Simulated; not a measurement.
# B²⁺ in 1s1.5 2s1.5: an all-electron calculation

Aim: the levels, the sizes of the orbitals and the parts of the energy of the boron ion B2+.

The numbers are computed with a radial shooting solver on a logarithmic mesh, Libxc functionals (scalar-relativistic Kohn-Sham, HCTH/407, spin-unpolarised, spherical densities, point nucleus), except any that are marked as measured or tabulated.

### Step 1. What is computed

```
element       : boron (Z = 5)
charge        : +2
electrons     : 3
configuration : 1s1.5 2s1.5
```

In the logs a row gives level, spin channel, occupation and eigenvalue; Etot, Ekin, Encl (electron-nucleus), Eh (Hartree) and Exc are energies, all in hartree; err is the last residual, it the number of iterations.

### Step 2. The run

The run's settings:

```text
Z 5
configuration 1s1.5 2s1.5
relativity scalar-relativistic
functional hcth_407
spin unpolarised
nucleus point
c 137.035999084
```

The program printed:

```text
1s      1   1.5000          -8.57112964
2s      1   1.5000          -1.28297508
Etot -19.924836624246307
Ekin 19.830253858535812
Encl -42.97018297763755
Eh 5.8465935141210466
Exc -2.631501019265616
err 1.507795257451586e-09
it 19
```

### Step 3. Orbitals and density

Radial moments (bohr):

```csv
level,occupation,energy (eV),<r>,outermost maximum (interpolated),90 % within,nodes
1s,1.5,-233.23,0.3167,0.206,0.566,0
2s,1.5,-34.912,1.542,1.29,2.38,1
```

The radial density on a logarithmic grid:

```csv
r (bohr),4πr²ρ (e/bohr)
0.0101,0.06785
0.0135,0.1184
0.0182,0.2043
0.0246,0.3516
0.0331,0.5836
0.0446,0.9410
0.0599,1.459
0.0812,2.167
0.109,2.966
0.147,3.691
0.197,4.044
0.267,3.715
0.359,2.712
0.483,1.511
0.650,0.7963
0.881,0.8163
1.18,1.085
1.59,0.9469
2.14,0.4583
2.90,0.1109
3.90,0.01085
```

Slater integrals of the outer shells (eV):

```csv
integral,shells,value
F0,"2s, 2s",15.957
F0,"2s, 1s",22.258
G0,"2s, 1s",1.825
F0,"1s, 1s",80.945
```

X-ray form factor f at sin θ/λ (1/Å): 0.05: 2.92, 0.15: 2.41, 0.25: 1.82, 0.4: 1.31, 0.6: 1.06, 1: 0.72, 1.5: 0.37.

### Step 4. What came out

```
                        quantity                value
                    total energy    -19.92484 hartree
exchange-correlation share of it              13.21 %
                            −T/E               0.9953
          highest occupied level       2s, -34.912 eV
    most extended occupied level  2s, <r> = 1.54 bohr
 radius at density 0.001 e/bohr³            2.92 bohr
    maxima of the radial density                    2
```

The radial density shows 2 maxima for 2 occupied principal shells. This is not the tabulated ground configuration, so its levels and sizes aren't those of the ground state, and no measured value stands beside it.

Time and hardware: the run behind this needed 0.04 s of wall time on one thread (processor not recorded).
